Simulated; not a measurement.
ZrO2 (P2₁/c, No. 14): band gap by level of theory

No measured gap is used here.

```csv
level (code),value (eV),cell (Å³/atom)
LDA,3.59,11.72
BLYP,3.76,11.72
PBE,3.71,11.72
PBE-D3(BJ),3.64,11.79
PBE-D4,3.65,11.81
r²SCAN+SOC,4.20,11.72
r²SCAN-D4,4.17,11.72
B3LYP (VWN-RPA form),___,11.72
HSE06,___,11.72
PBE0,6.02,11.72
r²SCAN0,___,11.72
```

**Question.** Complete the blanks.

**Answer.** 
- B3LYP (VWN-RPA form), value (eV): 5.60
- HSE06, value (eV): 5.26
- r²SCAN0, value (eV): 6.39

Computed values are for a static lattice. Levels without +SOC have no spin–orbit coupling; where heavier elements are present it shifts gaps, mostly down, and can invert bands.  BLYP: the published cell lies under more than 10 GPa at this level, since BLYP overestimates volumes. PBE-D3(BJ), PBE-D4, r²SCAN-D4: the gap is read on the k mesh or supercell of the run alone and can be too large. Values are at the measured cell; PBE-D3(BJ) at the level's own relaxed cell; PBE-D4 at the level's own equilibrium cell; r²SCAN-D4 at the level's own equilibrium cell. Cutoffs and k meshes differ between the levels. The program's density-functional and Hartree–Fock values are scalar-relativistic unless marked +SOC, with PAW data made under PBE.
